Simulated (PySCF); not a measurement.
One molecule, one basis, several functionals.

Compound: C5H11N.
SMILES: `C(/C)=C\CNC`

Torsions of this conformer, `[CH3:1]/[CH:2]=[CH:3]/[CH2:4][NH:5][CH3:6]`: C2–C3–C4–N5 117°, C3–C4–N5–C6 69°.

PySCF, pcSseg-1 basis, density fitting, gas phase, PBE0-D3(BJ)/def2-SVP geometry. One functional is left out:

```tsv
functional	exact exchange (%)	HOMO energy (eV)	LUMO energy (eV)	dipole moment (D)
B97-D	0	-4.78	-0.45	1.081
BLYP	0	-4.64	-0.41	1.063
BP86	0	-4.87	-0.65	1.101
LDA	0	-4.84	-0.78	1.171
OPBE	0	-4.75	-0.43	1.070
PBE	0	-4.76	-0.56	1.089
B97-2	21	-5.92	0.41	1.152
PBE0	25	-6.17	0.46	1.175
mPW1PW91	25	-6.21	0.45	1.178
BHandHLYP	50	-7.49	1.60	1.211
```

Task: Predict the row of B3LYP (20 % exact exchange) by straight lines through the other rows, and check it.

Result: 
```json
{"property": "HOMO energy (eV)", "line": "-5.88", "computed": "-5.93", "computed − line": "-0.05", "B97-2 (21 %), for comparison": "-5.92"}
{"property": "LUMO energy (eV)", "line": "0.30", "computed": "0.24", "computed − line": "-0.06", "B97-2 (21 %), for comparison": "0.41"}
{"property": "dipole moment (D)", "line": "1.149", "computed": "1.141", "computed − line": "-0.008", "B97-2 (21 %), for comparison": "1.152"}
```

Task: Which of these properties follows the share of exact exchange most closely, and which least?

Result: Most closely the HOMO energy, least the dipole moment; the correlations over the tabulated rows are HOMO energy -0.998, LUMO energy 0.988, dipole moment 0.824. The HOMO energy moves by -0.549 eV for every 10 %. Functionals with the same share still differ in their other parts: at 0 % BLYP and BP86 differ by 0.23 eV in it.

Cost: 9 timed runs behind this (inputs of 17 atoms) took 15 to 36 s of wall time each (median 24 s), on one thread (processor not recorded). Among them: B97-2/pcSseg-1 NMR shielding, 15 s; OPBE/pcSseg-1 NMR shielding, 24 s; BLYP/pcSseg-1 NMR shielding, 24 s; PBE0/pcSseg-1 NMR shielding, 24 s; PBE/pcSseg-1 NMR shielding, 25 s; B97-D/pcSseg-1 NMR shielding, 36 s. This isn't a like-for-like benchmark.
